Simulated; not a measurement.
Harmonic frequencies (cm⁻¹) at PBE0-D4/def2-TZVP from the program: 51, 279, 466, 699, 826, 1032, 1057, 1194, 1262, 1402, 1437, 1850, 2942, 3084, 3164.

Each molecule was computed in one conformer, which needn't be the lowest.

(1) Which molecule is it?
A. `O=CCCl`
B. `CC(=O)Cl`
C. `ClC1CO1`
D. `O/C=C\Cl`

Answers

(1) A.

Wall times of runs on species here: PBE0-D4/def2-TZVP vibrational analysis (4 runs), 40 to 75 s each. They ran on 2 to 4 threads of Arm Neoverse V1 or Arm Neoverse V2 (where recorded). Some shared hosts; development build.
